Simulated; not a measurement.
Input for the program: R-B3LYP/cc-pV(T+d)Z on ClF, a point of a bond scan (R = 1.641 Å). Files ending in .json are basis or fitting sets from the Basis Set Exchange.

Input:
```yaml
crystal:
  periodic: [false, false, false]
  atoms:
    - {symbol: Cl, position_ang: [-0.00000000, -0.00000000, -0.56801217]}
    - {symbol: F, position_ang: [0.00000000, 0.00000000, 1.07291189]}
basis:
  gaussian:
    orbitals: cc-pV_T+d_Z.json
    pivot_positions_ang: [[-0.00000000, -0.00000000, -0.56801217], [0.00000000, 0.00000000, 1.07291189]]
hamiltonian:
  xc: {name: B3LYP}
scf: {lower_state_search: off}
output: {orbitals: {seedname: ./end}}
```

Output:

```
Functional definition: B3LYP
[...]
these checks for a lower state are left out or cut short: stability, starts, cluster_reference, orbital_swaps, neighbouring_geometries, increment
integrals: 0.01 GiB planned
471 factors; their error is unknown
mean field: 0.14 GiB planned
mean field evaluation 1: about -15238.5355 eV, gradient 2.4e1 eV
mean field evaluation 2: about -15236.6411 eV, gradient 4.3e1 eV
mean field evaluation 4: about -15239.2757 eV, gradient 9.9e-1 eV
mean field evaluation 8: about -15239.2818 eV, gradient 1.4e-2 eV
mean field -15239.28180023 eV, -560.0332766021 hartree, gradient 1.5e-6 eV, S^2 0.000000; 0 other end points of the search recorded, 0 dependent functions left out
reference -15239.28194498 eV, -560.0332819216 hartree; 13, 13 occupied and 56, 56 virtual orbitals, 471 factors
Total energy: -15239.28194498 eV, -560.0332819216 hartree
Checks for a lower state left out: stability, starts, cluster_reference, orbital_swaps, neighbouring_geometries, increment
```

The calculation finished and met its thresholds.

Cost: about 0.4 core-seconds (a rough figure).
